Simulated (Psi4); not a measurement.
**CCD/def2-SVPD (ZORA, density fitting, density fitting for correlation) run of H2S2**

What is the energy change on altering one bond length of H2S2 at CCD/def2-SVPD (ZORA, density fitting, density fitting for correlation)? 

The results are computed with Psi4 1.11.

1 further run of the same task is left out (set aside as unsound or not needed).

**1. Starting point**

The species is H2S2 (4 atoms), meant as a singlet with charge 0. Geometry: relaxed at GFN2-xTB.

Bond lengths: S1–S2 2.045 Å, S1–H3 1.340 Å, S2–H4 1.340 Å. Angles: S1–S2–H4 98.2°, S2–S1–H3 98.1°.

**2. A single-point energy at CCD/def2-SVPD (ZORA, density fitting, density fitting for correlation)**

h2s2.xyz reads:

```xyz
4
H2S2
S     -0.427380    -0.511820    -0.893940
S     -0.422510     0.717510     0.740680
H      0.706880    -0.077850    -1.459730
H      0.143010    -0.127830     1.612990
```

job.py reads:

```python
import psi4

psi4.set_memory(1600000000)
psi4.set_num_threads(1)
psi4.set_output_file('psi4.out', False)

with open('h2s2.xyz') as f:
    atoms = ''.join(f.readlines()[2:])
molecule = psi4.geometry('0 1\n' + atoms + '')

options = {'basis': 'def2-SVPD', 'cc_type': 'df', 'scf_type': 'df', 'relativistic': 'zora'}
psi4.set_options(options)

E = psi4.energy("ccd", molecule=molecule)
print('E =', round(E, 9))
for k, v in sorted(psi4.core.scalar_variables().items()):
    print(f'{k:45s} {v:18.10f}')
```

The run is started by

```sh
$ python job.py
```

psi4.out:

```text
[...]
  Running in c1 symmetry.
[...]
  Nuclear repulsion =   85.558369925381200
[...]
  Multiplicity = 1
[...]
  Nalpha       = 17
  Nbeta        = 17
[...]
    Number of basis functions: 70
[...]
   @DF-RHF iter   1:  -799.18497905274512   -1.88659e-01   2.76163e-03 ADIIS/DIIS
[...]
   @DF-RHF iter  11:  -799.21914856778335   -2.16005e-11   8.22082e-09 DIIS
[...]
    Orbital Energies [Eh]
    ---------------------
    Doubly Occupied:
       1A    -92.596019     2A    -92.595984     3A     -9.057951
       4A     -9.057771     5A     -6.699038     6A     -6.698728
       7A     -6.697032     8A     -6.696975     9A     -6.694782
      10A     -6.694749    11A     -1.070406    12A     -0.891015
      13A     -0.601854    14A     -0.558810    15A     -0.484175
      16A     -0.389579    17A     -0.381071
[...]
  @DF-RHF Final Energy:  -799.21914856778335
   => Energetics <=
    Nuclear Repulsion Energy =             85.5583699253812000
    One-Electron Energy =               -1273.8231563438757803
    Two-Electron Energy =                 389.0456378507112731
    Total Energy =                       -799.2191485677833498
[...]
 Multipole Moments:
 ------------------------------------------------------------------------------------
     Multipole            Electronic (a.u.)      Nuclear  (a.u.)        Total (a.u.)
 ------------------------------------------------------------------------------------
 L = 1.  Multiply by 2.5417464519 to convert [e a0] to [Debye]
 Dipole X            :         -1.0779368            1.5434260            0.4654892
 Dipole Y            :          0.2604425           -0.3735302           -0.1130877
 Dipole Z            :         -0.1948274            0.2783248            0.0834974
 Magnitude           :                                                    0.4862518
[...]
	DF-MP2 Total Energy (a.u.)         :  -799.52386501349042
[...]
```

On the terminal:

```text
E = -799.554682743
CCD CORRELATION ENERGY                             -0.3355341751
CCD DOUBLES ENERGY                                 -0.3355341751
CCD SINGLES ENERGY                                  0.0000000000
CCD TOTAL ENERGY                                 -799.5546827428
CURRENT CORRELATION ENERGY                         -0.3355341751
CURRENT ENERGY                                   -799.5546827428
CURRENT REFERENCE ENERGY                         -799.2191485678
DD SOLVATION ENERGY                                 0.0000000000
HF KINETIC ENERGY                                 792.9822465410
HF POTENTIAL ENERGY                             -1592.2013951088
HF TOTAL ENERGY                                  -799.2191485678
HF VIRIAL RATIO                                     2.0078651219
MP2 CORRELATION ENERGY                             -0.3047164457
MP2 DOUBLES ENERGY                                 -0.3047164457
MP2 SINGLES ENERGY                                  0.0000000000
MP2 TOTAL ENERGY                                 -799.5238650135
NUCLEAR REPULSION ENERGY                           85.5583699254
ONE-ELECTRON ENERGY                             -1273.8231563439
PCM POLARIZATION ENERGY                             0.0000000000
PE ENERGY                                           0.0000000000
SCF ITERATION ENERGY                             -799.2191485678
SCF ITERATIONS                                     11.0000000000
SCF TOTAL ENERGY                                 -799.2191485678
SCS(N)-MP2 CORRELATION ENERGY                     799.2191485678
SCS(N)-MP2 TOTAL ENERGY                             0.0000000000
SCS-MP2 CORRELATION ENERGY                        799.2191485678
SCS-MP2 TOTAL ENERGY                                0.0000000000
SOS-MP2 CORRELATION ENERGY                        799.2191485678
SOS-MP2 TOTAL ENERGY                                0.0000000000
TWO-ELECTRON ENERGY                               389.0456378507
```

Wall time 8.1 s (1 thread of Intel Xeon 6975P-C (Granite Rapids), shared host); peak memory 0.32 GiB.

**3. The distorted shape**

input.json reads:

```json
{
 "schema_name": "qcschema_input",
 "schema_version": 1,
 "molecule": {
  "schema_name": "qcschema_molecule",
  "schema_version": 2,
  "symbols": ["S", "S", "H", "H"],
  "geometry": [-0.80947174, -1.43186249, -2.30715529, -0.79842818, 1.35589739, 1.39968235, 1.33396901, -0.61177805, -3.37634343, 0.27024973, -0.24156369, 3.04810934],
  "molecular_charge": 0,
  "molecular_multiplicity": 1
 },
 "driver": "energy",
 "model": {
  "method": "ccd",
  "basis": "def2-SVPD"
 },
 "keywords": {
  "cc_type": "df",
  "scf_type": "df",
  "relativistic": "zora"
 }
}
```

The run is started by

```sh
$ psi4 --qcschema input.json -n 1 --memory 1600MB
```

stdout:

```text
[...]
  Running in c1 symmetry.
[...]
  Nuclear repulsion =   73.711172431042471
[...]
  Multiplicity = 1
[...]
  Nalpha       = 17
  Nbeta        = 17
[...]
    Number of basis functions: 70
[...]
   @DF-RHF iter   1:  -799.15971984162695   -5.93796e-01   2.66787e-03 ADIIS/DIIS
[...]
   @DF-RHF iter  12:  -799.19097135670165   -6.93490e-12   4.01831e-09 DIIS
[...]
    Orbital Energies [Eh]
    ---------------------
    Doubly Occupied:
       1A    -92.613501     2A    -92.613476     3A     -9.070041
       4A     -9.069979     5A     -6.710400     6A     -6.710347
       7A     -6.709231     8A     -6.709204     9A     -6.706717
      10A     -6.706693    11A     -1.002061    12A     -0.919532
      13A     -0.571442    14A     -0.547439    15A     -0.437061
      16A     -0.397084    17A     -0.392358
[...]
  @DF-RHF Final Energy:  -799.19097135670165
   => Energetics <=
    Nuclear Repulsion Energy =             73.7111724310424705
    One-Electron Energy =               -1250.0311560448440105
    Two-Electron Energy =                 377.1290122570999301
    Total Energy =                       -799.1909713567015388
[...]
 Multipole Moments:
 ------------------------------------------------------------------------------------
     Multipole            Electronic (a.u.)      Nuclear  (a.u.)        Total (a.u.)
 ------------------------------------------------------------------------------------
 L = 1.  Multiply by 2.5417464519 to convert [e a0] to [Debye]
 Dipole X            :         -1.0953306            1.5434260            0.4480954
 Dipole Y            :          0.2647893           -0.3735302           -0.1087409
 Dipole Z            :         -0.1978888            0.2783248            0.0804360
 Magnitude           :                                                    0.4680641
[...]
	DF-MP2 Total Energy (a.u.)         :  -799.50112592114783
[...]
```

The result, in JSON:

```text
{
 "driver": "energy",
 "model": {
  "method": "ccd",
  "basis": "def2-SVPD"
 },
 "success": true,
 "return_result": -799.5342301227352,
 "properties": {
  "calcinfo_nbasis": 70,
  "calcinfo_nmo": 70,
  "calcinfo_nalpha": 17,
  "calcinfo_nbeta": 17,
  "calcinfo_natom": 4,
  "nuclear_repulsion_energy": 73.71117243104247,
  "return_energy": -799.5342301227352,
  "scf_one_electron_energy": -1250.031156044844,
  "scf_two_electron_energy": 377.12901225709993,
  "scf_dipole_moment": [0.4480953967066592, -0.10874086583498488, 0.08043604741486243],
  "scf_total_energy": -799.1909713567017,
  "scf_iterations": 12,
  "mp2_singles_energy": 0.0,
  "mp2_doubles_energy": -0.3101545644461735,
  "mp2_correlation_energy": -0.3101545644461794,
  "mp2_total_energy": -799.5011259211478
 }
}
```

Run time: 7.8 s. Hardware: 1 thread of Intel Xeon 6975P-C (Granite Rapids), shared host; peak memory 0.32 GiB.

**4. Results**

At CCD/def2-SVPD (ZORA, density fitting, density fitting for correlation):

| quantity | value |
| --- | --- |
| first shape: total energy | -799.55468 Eh |
| first shape: HOMO energy (Hartree–Fock orbitals) | -10.37 eV |
| first shape: LUMO energy (Hartree–Fock orbitals) | 1.51 eV |
| first shape: HOMO–LUMO gap (Hartree–Fock orbitals) | 11.88 eV |
| first shape: correlation energy | -335.5 mEh |
| distorted shape: total energy | -799.53423 Eh |
| distorted shape: HOMO energy (Hartree–Fock orbitals) | -10.68 eV |
| distorted shape: LUMO energy (Hartree–Fock orbitals) | -0.01 eV |
| distorted shape: HOMO–LUMO gap (Hartree–Fock orbitals) | 10.67 eV |
| distorted shape: correlation energy | -343.3 mEh |
| energy change with the S1–S2 bond stretched from 2.045 to 2.454 Å | 0.557 eV |

**Reading.** With the S1–S2 bond stretched from 2.045 to 2.454 Å the energy rises by 0.56 eV (53.7 kJ/mol). The first shape isn't relaxed at this level, so the change isn't measured from a minimum.
